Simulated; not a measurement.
Program: an electronic-structure code.

input.yaml

```yaml
crystal:
  periodic: [false, false, false]
  atoms:
    - { symbol: C, position_ang: [-0.3605, 0.278202, -0.269885] }
    - { symbol: C, position_ang: [0.541939, -0.43508, 0.367164] }
    - { symbol: O, position_ang: [1.343326, -1.068474, 0.933095] }
    - { symbol: H, position_ang: [-1.222442, -0.220864, -0.740059] }
    - { symbol: H, position_ang: [-0.252423, 1.372517, -0.331715] }
basis:
  gaussian: { orbitals: def2-SVP }
hamiltonian:
  xc: lda
md:
  timestep: 0.5
  n_steps: 25
  ensemble: nvt_nose_hoover
  temperature: 500.0
  initial_velocities: maxwell_boltzmann
  seed: 507856
  nose_hoover: { tau: 50.0, chain_length: 3 }
  masses: [{ species: C, mass: 0.0 }]
scf:
  lower_state_search: "off"
```

Launched with:

```bash
$ dft run input.yaml --threads 1 --pin off --max-ram 2048MiB --backend cpu --events-out ev --progress --plain --runs-dir out
```

**Question.** What happens when this is run?

**Answer.** The program refused the input.

```
Error: invalid value for `md.masses[].mass`: must be finite and > 0; got 0 u
```

The LDA/def2-SVP dynamics run behind this (5 atoms in its input) lasted 0.04 s of wall time on one thread of Intel Xeon Platinum 8488C (Sapphire Rapids). The host was shared, so the time is rough. The program was a development build.
